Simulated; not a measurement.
# C4H10OS (diethyl sulfoxide) at B2PLYP/6-31G(d) (spherical functions)

Aim: the energy change on altering one bond length of C4H10OS (diethyl sulfoxide) at B2PLYP/6-31G* (spherical functions), from 2 runs. 

Program for the calculation: unnamed code.

55 further runs of the same task are left out: 55 set aside as unsound or not needed. Runs told in other sessions of the task aren't counted.

### 1 The system as given

C4H10OS has 16 atoms, charge 0, and is taken as a singlet. SMILES: `CCS(=O)CC`. Geometry: relaxed at PBE0-D4/def2-TZVP. This is one conformer, not always the lowest.

Bond lengths: C1–C2 1.513 Å, C2–S3 1.817 Å, S3–O4 1.486 Å, S3–C5 1.810 Å, C5–C6 1.515 Å, C1–H7 1.092 Å, C1–H8 1.091 Å, C1–H9 1.092 Å, C2–H10 1.093 Å, C2–H11 1.094 Å, C5–H12 1.094 Å, C5–H13 1.092 Å, C6–H14 1.092 Å, C6–H15 1.092 Å, C6–H16 1.091 Å. Some angles: C1–C2–S3 113.8°, C2–S3–O4 107.0°, C2–S3–C5 98.3°, O4–S3–C5 106.7°, S3–C5–C6 109.2°, C1–C2–H10 110.9°, C1–C2–H11 113.6°, S3–C2–H10 103.3°, S3–C2–H11 106.9°, C2–C1–H7 110.2°.

### 2 A single-point energy at B2PLYP/6-31G(d) (spherical functions)

job.yaml reads:

```yaml
crystal:
  periodic: [false, false, false]
  atoms:
    - {symbol: C, position_ang: [-0.123020, 0.241500, 2.156020]}
    - {symbol: C, position_ang: [0.469190, -0.914860, 1.380160]}
    - {symbol: S, position_ang: [-0.259830, -1.142400, -0.268340]}
    - {symbol: O, position_ang: [-1.728310, -0.972440, -0.119940]}
    - {symbol: C, position_ang: [0.362620, 0.371380, -1.040950]}
    - {symbol: C, position_ang: [-0.193760, 0.479470, -2.445930]}
    - {symbol: H, position_ang: [0.152180, 0.168120, 3.210080]}
    - {symbol: H, position_ang: [0.227550, 1.207140, 1.789040]}
    - {symbol: H, position_ang: [-1.212030, 0.218420, 2.081640]}
    - {symbol: H, position_ang: [0.263620, -1.865280, 1.879430]}
    - {symbol: H, position_ang: [1.551920, -0.842030, 1.242500]}
    - {symbol: H, position_ang: [1.454880, 0.306550, -1.032990]}
    - {symbol: H, position_ang: [0.046800, 1.214980, -0.423520]}
    - {symbol: H, position_ang: [0.137910, 1.406740, -2.917150]}
    - {symbol: H, position_ang: [0.134950, -0.355450, -3.069080]}
    - {symbol: H, position_ang: [-1.284680, 0.478150, -2.420960]}
basis:
  gaussian: {orbitals: 6-31G_st_-spherical.json}
output: {orbitals: {seedname: orbitals}}
correlation: {frozen_orbitals: {C: 1, H: 0, O: 1, S: 5}}
hamiltonian: {xc: {name: B2PLYP}}
accuracy: high
```

The basis set 6-31G* is read from a file made from the Basis Set Exchange's data (not shown).

Run with:

```sh
dft run job.yaml --threads 1 --pin off --max-ram 3480MiB --events-out events.jsonl --progress --plain --runs-dir runs
```

Output:

```text
Warning: RAYON_NUM_THREADS=1 ignored (pool sized by the plan → 1); use --threads N
Functional definition: B2PLYP
  name "B2PLYP"
  parameter a = 0.53
  parameter c = 0.27
  exchange = (1 - a)*b88_x + a*exact_x
  correlation = (1 - c)*lyp_c + c*(mp2_os + mp2_ss)
2736 factors; integrals over basis functions are off by at most 9.3e-9 eV
mean field evaluation 1: about -17165.8853 eV, gradient 5.8e1 eV
mean field evaluation 2: about -17165.9602 eV, gradient 5.8e1 eV
mean field evaluation 4: about -17172.5228 eV, gradient 1.2e1 eV
mean field evaluation 8: about -17172.8290 eV, gradient 5.1e-1 eV
mean field evaluation 16: about -17172.8297 eV, gradient 1.4e-4 eV
mean field -17172.82966763 eV, -631.0898501235 hartree, gradient 3.1e-8 eV, S^2 0.000000; 0 other end points of the search recorded, 0 dependent functions left out
10 core orbitals not correlated: weight in the atoms' cores, before any rotation towards them, 1.000 or more for the frozen orbitals, at most 0.000 for the correlated occupied ones
reference -17172.82969307 eV, -631.0898510584 hartree; 19, 19 occupied and 79, 79 virtual orbitals, 2736 factors
second order -27.90558790 eV of doubles, -0.00000000 eV of singles
Total energy: -17180.36420181 eV, -631.3667391473 hartree
```

It took 12 s on 1 thread of Intel Xeon 6975P-C (Granite Rapids), shared host; peak memory 0.48 GiB.

### 3 The distorted shape at the same level

job.yaml reads:

```yaml
crystal:
  periodic: [false, false, false]
  atoms:
    - {symbol: C, position_ang: [-0.260622, 0.278190, 1.628983]}
    - {symbol: C, position_ang: [0.331588, -0.878170, 0.853123]}
    - {symbol: S, position_ang: [-0.397432, -1.105710, -0.795377]}
    - {symbol: O, position_ang: [-1.865912, -0.935750, -0.646977]}
    - {symbol: C, position_ang: [0.225018, 0.408070, -1.567987]}
    - {symbol: C, position_ang: [-0.331362, 0.516160, -2.972967]}
    - {symbol: H, position_ang: [0.152180, 0.168120, 3.210080]}
    - {symbol: H, position_ang: [0.089948, 1.243830, 1.262003]}
    - {symbol: H, position_ang: [-1.349632, 0.255110, 1.554603]}
    - {symbol: H, position_ang: [0.126018, -1.828590, 1.352393]}
    - {symbol: H, position_ang: [1.414318, -0.805340, 0.715463]}
    - {symbol: H, position_ang: [1.317278, 0.343240, -1.560027]}
    - {symbol: H, position_ang: [-0.090802, 1.251670, -0.950557]}
    - {symbol: H, position_ang: [0.000308, 1.443430, -3.444187]}
    - {symbol: H, position_ang: [-0.002652, -0.318760, -3.596117]}
    - {symbol: H, position_ang: [-1.422282, 0.514840, -2.947997]}
basis:
  gaussian: {orbitals: 6-31G_st_-spherical.json}
hamiltonian: {xc: {name: B2PLYP}}
correlation: {frozen_orbitals: {C: 1, H: 0, O: 1, S: 5}}
accuracy: high
output: {orbitals: {seedname: orbitals}}
```

The basis set 6-31G* is read from a file made from the Basis Set Exchange's data (not shown).

Run with:

```sh
dft run job.yaml --threads 1 --pin off --max-ram 3480MiB --events-out events.jsonl --progress --plain --runs-dir runs
```

Output, cut to the lines that bear on the results:

```text
Warning: RAYON_NUM_THREADS=1 ignored (pool sized by the plan → 1); use --threads N
[... 2 set-up lines as earlier in the session ...]
[...]
2736 factors; integrals over basis functions are off by at most 1.2e-8 eV
[...]
mean field -17170.67813226 eV, -631.0107826568 hartree, gradient 4.3e-8 eV, S^2 0.000000; 0 other end points of the search recorded, 0 dependent functions left out
10 core orbitals not correlated: weight in the atoms' cores, before any rotation towards them, 1.000 or more for the frozen orbitals, at most 0.000 for the correlated occupied ones
reference -17170.67815939 eV, -631.0107836540 hartree; 19, 19 occupied and 79, 79 virtual orbitals, 2736 factors
second order -28.29755391 eV of doubles, -0.00000000 eV of singles
Total energy: -17178.31849895 eV, -631.2915609539 hartree
```

Run time: 12 s. Hardware: 1 thread of Intel Xeon 6975P-C (Granite Rapids), shared host; peak memory 0.49 GiB.

### 4 What came out

Level: B2PLYP/6-31G* (spherical functions), 10 core orbitals frozen.

```
                                                         quantity          value
                                        first shape: total energy  -631.36674 Eh
                   first shape: HOMO energy (SCF part's orbitals)       -7.42 eV
                   first shape: LUMO energy (SCF part's orbitals)        3.05 eV
                 first shape: HOMO–LUMO gap (SCF part's orbitals)       10.47 eV
                                    distorted shape: total energy  -631.29156 Eh
               distorted shape: HOMO energy (SCF part's orbitals)       -7.56 eV
               distorted shape: LUMO energy (SCF part's orbitals)        1.26 eV
             distorted shape: HOMO–LUMO gap (SCF part's orbitals)        8.82 eV
energy change with the C1–H7 bond stretched from 1.092 to 1.638 Å       2.046 eV
```

In words: With the C1–H7 bond stretched from 1.092 to 1.638 Å the energy rises by 2.05 eV (197 kJ/mol). The first shape isn't relaxed at this level, so the change isn't measured from a minimum.
